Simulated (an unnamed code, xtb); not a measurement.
## Loss of H2: CH3FO → CHFO + H2

Species: CH3FO `OCF`, singlet; CHFO (formyl fluoride) `O=CF`, singlet; H2 (hydrogen), singlet. 

Shapes, held fixed at every level: PBE0-D4/def2-TZVP. Flexible molecules stand in one conformer, not always the lowest. Programs: unnamed code, xtb 6.7.1. The zero-point and thermal change to 298 K, harmonic and unscaled (PBE0-D4/def2-TZVP), is -29.8 kJ/mol.

Question: Estimate ΔH(298 K) of this reaction.

Answer: The highest level, CCSD(T)/CBS estimate, gives ΔH(298 K) = +45.9 kJ/mol; the levels span -123.9 to +47.1. They disagree on the sign: 7 of 8 are positive. GFN0-xTB strays far from the other rows. The column of differences is taken from that level and isn't an error. No measured value is set beside it here. The CBS estimate extrapolates MP2 from def2-TZVPP and def2-QZVPP and adds CCSD(T) − MP2 in the triple-zeta set, cores frozen; for H2 it overshoots the exact energy by about 1 mEh. Core time is wall time times threads, on shared x86 and Arm servers, and rough.

```tsv
level	kind	ΔH(298 K) (kJ/mol)	less CCSD(T)/CBS estimate	core time (sum over the molecules)
GFN0-xTB	semi-empirical	-123.9	-169.8	–
HF/def2-TZVPP	Hartree–Fock	+43.4	-2.5	–
r2SCAN-D4/def2-TZVPP	meta-GGA	+38.7	-7.2	7.7 s
B3LYP-D4/def2-TZVPP	global hybrid	+35.1	-10.8	4.6 s
wB97X-V/def2-TZVPP	range-separated hybrid	+47.1	+1.2	10 s
MP2/def2-TZVPP	perturbation theory	+38.1	-7.8	–
CCSD(T)/def2-TZVPP	coupled cluster or CI	+40.3	-5.6	21 s
CCSD(T)/CBS estimate	coupled cluster or CI	+45.9	0.0	76 s
```

Run times: PBE0-D4/def2-TZVP vibrational analysis in the unnamed code (3 runs, 2 to 6 atoms), 0.15 to 24 s each on 2 to 4 threads. The times give a sense of scale. Some hosts were shared, and the unnamed code was a development build.
